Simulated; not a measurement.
in.yaml

```yaml
crystal:
  periodic: [false, false, false]
  atoms:
    - {symbol: Mo, position_ang: [0.000192, 0.002058, 0.355510]}
    - {symbol: O, position_ang: [-0.000641, -0.014084, -1.826754]}
    - {symbol: H, position_ang: [0.047323, 0.825582, -2.436020]}
    - {symbol: H, position_ang: [-0.055454, -0.797944, -2.406218]}
basis:
  gaussian: {orbitals: def2-SVP}
total_charge: 1
magnetization: {spin_polarized: true, initial_magnetization: 5}
correlation: {method: ccsdt_q, electrons: outside_noble_gas}
```

```sh
$ dft run in.yaml --threads 1 --pin off --events-out ev --progress --plain --max-ram 2393MiB
```

Roughly how long does this take on 1 thread of Arm Neoverse V1, shared host, and how much host memory?

3.4 min wall and 1 GiB.

```
983 factors; integrals over basis functions are off by at most 2.2e-7 eV
mean field evaluation 1: about -3894.3937 eV, gradient 3.6e1 eV
mean field evaluation 2: about -3894.4705 eV, gradient 3.5e1 eV
mean field evaluation 4: about -3899.3566 eV, gradient 2.9e0 eV
mean field evaluation 8: about -3899.6653 eV, gradient 7.8e-1 eV
mean field evaluation 16: about -3899.7538 eV, gradient 2.2e-6 eV
mean field evaluation 32: about -3897.5633 eV, gradient 2.2e1 eV
mean field evaluation 64: about -3898.4490 eV, gradient 2.4e0 eV
mean field evaluation 96: about -3897.9581 eV, gradient 4.1e-1 eV
mean field evaluation 128: about -3898.1966 eV, gradient 7.3e-2 eV
mean field evaluation 160: about -3897.7763 eV, gradient 1.9e-3 eV
mean field evaluation 192: about -3897.7712 eV, gradient 2.2e-3 eV
mean field evaluation 224: about -3897.7700 eV, gradient 6.2e-1 eV
mean field evaluation 256: about -3897.7763 eV, gradient 2.7e-4 eV
mean field -3899.75381129 eV, -143.3133092169 hartree, gradient 2.0e-6 eV, S^2 8.754361; 9 other end points of the search recorded, 0 dependent functions left out
determinant -3899.75381129 eV, -143.3133092169 hartree, with singles and doubles -3907.01323794 eV, -143.5800882258 hartree
determinant -3898.19840822 eV, -143.2561492083 hartree, with singles and doubles -3905.32436895 eV, -143.5180234351 hartree
determinant -3898.15346527 eV, -143.2544975854 hartree, with singles and doubles -3905.22030151 eV, -143.5141990272 hartree
determinant -3897.95042018 eV, -143.2470358160 hartree, with singles and doubles -3904.96923026 eV, -143.5049723287 hartree
determinant -3897.77631351 eV, -143.2406375139 hartree, with singles and doubles -3904.82346854 eV, -143.4996156843 hartree
determinant -3897.77117305 eV, -143.2404486053 hartree, with singles and doubles -3904.82175428 eV, -143.4995526866 hartree
5 core orbitals not correlated: weight in the atoms' cores, before any rotation towards them, 0.994 or more for the frozen orbitals, at most 0.005 for the correlated occupied ones
reference -3899.75381129 eV, -143.3133092169 hartree; 9, 4 occupied and 41, 46 virtual orbitals, 983 factors
second order -6.85814114 eV of doubles, -0.00000000 eV of singles
cycle   1  -7.07792196 eV  change   -2.2e-1 eV  update   5.8e-2
cycle   2  -7.29770537 eV  change   -2.2e-1 eV  update   2.3e-2
cycle   3  -7.39762367 eV  change   -1.0e-1 eV  update   1.2e-2
cycle   4  -7.39223211 eV  change    5.4e-3 eV  update   3.7e-3
cycle   5  -7.38866988 eV  change    3.6e-3 eV  update   2.0e-3
cycle   6  -7.38907104 eV  change   -4.0e-4 eV  update   9.7e-4
cycle   7  -7.38944676 eV  change   -3.8e-4 eV  update   4.9e-4
cycle   8  -7.38958272 eV  change   -1.4e-4 eV  update   2.6e-4
cycle   9  -7.38963411 eV  change   -5.1e-5 eV  update   1.6e-4
cycle  10  -7.38965507 eV  change   -2.1e-5 eV  update   9.8e-5
cycle  11  -7.38951498 eV  change    1.4e-4 eV  update   6.6e-5
cycle  12  -7.38955250 eV  change   -3.8e-5 eV  update   3.6e-5
cycle  13  -7.38956105 eV  change   -8.6e-6 eV  update   2.0e-5
cycle  14  -7.38957767 eV  change   -1.7e-5 eV  update   1.1e-5
cycle  15  -7.38958554 eV  change   -7.9e-6 eV  update   4.8e-6
cycle  16  -7.38958413 eV  change    1.4e-6 eV  update   2.3e-6
cycle  17  -7.38958252 eV  change    1.6e-6 eV  update   1.1e-6
perturbative correction -0.01505283 eV, -0.0005531815 hartree
Total energy: -3907.15844664 eV, -143.5854245471 hartree
```
